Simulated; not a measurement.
Input and output for C6H12, a cluster cut from cubic diamond.

```yaml
crystal:
  periodic: [false, false, false]
  atoms:
    - {symbol: C, position_ang: [-0.462949, -0.459714, 1.322032]}
    - {symbol: C, position_ang: [1.319578, -0.466251, -0.463242]}
    - {symbol: C, position_ang: [-0.461327, 1.320527, -0.465456]}
    - {symbol: C, position_ang: [-1.319620, 0.466206, 0.463156]}
    - {symbol: C, position_ang: [0.462907, 0.459749, -1.322038]}
    - {symbol: C, position_ang: [0.461381, -1.320491, 0.465545]}
    - {symbol: H, position_ang: [-1.101804, -1.095694, 1.956583]}
    - {symbol: H, position_ang: [0.148328, 0.150559, 2.012327]}
    - {symbol: H, position_ang: [1.950900, -1.106858, -1.100668]}
    - {symbol: H, position_ang: [2.012888, 0.143801, 0.144835]}
    - {symbol: H, position_ang: [-1.098978, 1.953281, -1.104427]}
    - {symbol: H, position_ang: [0.150256, 2.012460, 0.142662]}
    - {symbol: H, position_ang: [-2.012750, -0.143910, -0.145069]}
    - {symbol: H, position_ang: [-1.951121, 1.106726, 1.100493]}
    - {symbol: H, position_ang: [-0.148462, -0.150447, -2.012321]}
    - {symbol: H, position_ang: [1.101767, 1.095716, -1.956596]}
    - {symbol: H, position_ang: [-0.150124, -2.012617, -0.142424]}
    - {symbol: H, position_ang: [1.099130, -1.953042, 1.104617]}
basis:
  gaussian: {orbitals: def2-SVP}
hamiltonian: {xc: {name: r2SCAN50}, pseudopotentials: {relativity: scalar}}
accuracy: high
scf: {omitted_lower_state_checks: [starts]}
```

```sh
$ dft run in.yaml --threads 4 --pin off --events-out ev --progress --plain --max-ram 4787MiB
```

Shortened log:

```
Functional definition: r2SCAN50
3720 factors; integrals over basis functions are off by at most 3.4e-9 eV
mean field evaluation 1: about -6404.9910 eV, gradient 4.7e1 eV
mean field evaluation 2: about -6406.2649 eV, gradient 4.3e1 eV
mean field evaluation 4: about -6410.6713 eV, gradient 5.6e-1 eV
mean field evaluation 8: about -6411.4444 eV, gradient 1.5e-2 eV
mean field evaluation 16: about -6411.4445 eV, gradient 2.5e-6 eV
mean field -6411.44453130 eV, -235.6162406919 hartree, gradient 4.9e-8 eV, S^2 0.000000; 0 other end points of the search recorded, 0 dependent functions left out
reference -6411.44453182 eV, -235.6162407112 hartree; 24, 24 occupied and 120, 120 virtual orbitals, 3720 factors
Total energy: -6411.44453182 eV, -235.6162407112 hartree
Relativity: scalar
Checks for a lower state left out: starts
```

Hardware: 4 threads of Arm Neoverse V1 on a shared host. Wall time 13 s, peak host memory 0.89 GiB.
